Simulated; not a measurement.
Two isomers of C3H5NO: A = `CC(O)C#N`, B = `C=CC(N)=O`.

Gas-phase electronic energies from the program, PBE0-D4/def2-TZVP geometries. CBS: MP2 limit from def2 TZ/QZ plus the TZ coupled-cluster correction, frozen cores. DFT in def2-TZVPP. B3LYP here is the variant with VWN-RPA as its local correlation; programs differ in this. One conformer a species, not always the lowest.

Which is lower in electronic energy at CCSD(T)/CBS, and by how much? (An estimate is asked.)

The program gave: B, by 37.4 kJ/mol.

Give E(B) − E(A) in kJ/mol with HF/def2-TZVPP, LDA (SPW92), CCSD(T)/def2-TZVPP, CCSD(T)/def2-SVP, r2SCAN-D4, ωB97M-V, B3LYP. (Best estimate.)

Computed: HF/def2-TZVPP -38.9, LDA (SPW92) -83.8, CCSD(T)/def2-TZVPP -31.0, CCSD(T)/def2-SVP -35.1, r2SCAN-D4 -64.3, ωB97M-V -46.5, B3LYP -57.4. None reverses the order clearly.

Does the order hold for the free energy at 298.15 K (harmonic terms from PBE0-D4)? (Estimate.)

The program gave: Yes: G(B) − G(A) = -37.3 kJ/mol, for one conformer each.

Largest T1 diagnostic: 0.015.

In def2-TZVPP, CCSD(T) changes the Hartree–Fock value by +7.9 kJ/mol (the triples alone add −2.7 kJ/mol) and MP2 changes it by +14.3 kJ/mol. Leaving LDA and LC-ωPBE aside and taking each functional with its dispersion term where it has one, the values, not all of them listed here, spread over 22.0 kJ/mol, from PBE-D4 to B2PLYP. LDA lies −18.5 kJ/mol from PBE without D4.

Wall times of runs on species here (10 atoms): PBE-D4/def2-TZVPP single point (2 runs), 1.9 to 3.3 s each; r2SCAN-D4/def2-TZVPP single point (2 runs), 3.9 to 6.5 s each; wB97M-V/def2-TZVPP single point (2 runs), 9 to 14 s each; PBE0-D4/def2-TZVP vibrational analysis (2 runs), 1.8 to 3 min each. They ran on 2 to 4 threads of Arm Neoverse V1. The hosts were shared, so the times are rough. The program was a development build.
